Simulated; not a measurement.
Molecule: ethyl chloride, C₂H₅Cl, net charge 0, singlet state. SMILES: CCCl
Geometry from a B3LYP-D3(BJ)/def2-TZVP optimisation:
```xyz
8

C      0.0132     0.8176    -0.0128
C      1.5157     0.6457    -0.0186
Cl    -0.8344    -0.7820     0.0168
H     -0.3333     1.3555     0.8664
H     -0.3433     1.3280    -0.9043
H      1.9943     1.6284    -0.0365
H      1.8521     0.1152     0.8721
H      1.8422     0.0878    -0.8961
```

Wanted: enthalpy of formation at 298 K, in kcal/mol. Set-up: non-relativistic; no dispersion term unless named; UHF or UKS for open shells; no spin-orbit coupling. Ab initio and DFT rows: single points at B3LYP-D3(BJ) geometries, with unscaled harmonic terms from B3LYP/6-31G* at its own minima, enthalpies of formation by atomisation with measured atoms.

```tsv
species	coefficient	E at HF/3-21G, Eh	E at wB97M-V/def2-TZVPD, Eh	H(298 K) - E, kcal/mol
CCCl	+1	-535.51065	-539.39328	45.23
C atom	-2	-37.48107	-37.84643	-
Cl atom	-1	-457.27655	-460.12609	-
H atom	-5	-0.49620	-0.49411	-
```

The atoms take no thermal term, since their enthalpies of formation at 0 K are used: the result is the sum of coefficient times E, plus the molecule's thermal term, plus number times (enthalpy of formation minus H(298) - H(0)) over the atoms. Measured values of the atoms (G2/97 table in ASE), kcal/mol:

```csv
atom,number,enthalpy of formation of the gas at 0 K,H(298) - H(0) of the element's standard state
C,2,169.98,0.25
Cl,1,28.59,1.10
H,5,51.63,1.01
```

Measured values: Active Thermochemical Tables 1.112 (ions: stationary electron), as tabulated in the package chemicals; they hold spin-orbit and core effects, anharmonicity.  Value to compare with, the measured value: -26.6 kcal/mol. 1 Eh = 627.5095 kcal/mol.

### Question
Work the quantity out at each level, and compare with the measured value.

### Answer

- HF/3-21G: the sum of coefficient times E is -0.79096 Eh, or -496.33 kcal/mol; the thermal terms add 45.23; the atoms' measured terms add 620.05. Result: 168.9 kcal/mol. Its error against the measured value is 195.5 kcal/mol.
- wB97M-V/def2-TZVPD: the sum of coefficient times E is -1.10378 Eh, or -692.63 kcal/mol; the thermal terms add 45.23; the atoms' measured terms add 620.05. Result: -27.4 kcal/mol. Its error against the measured value is -0.8 kcal/mol.
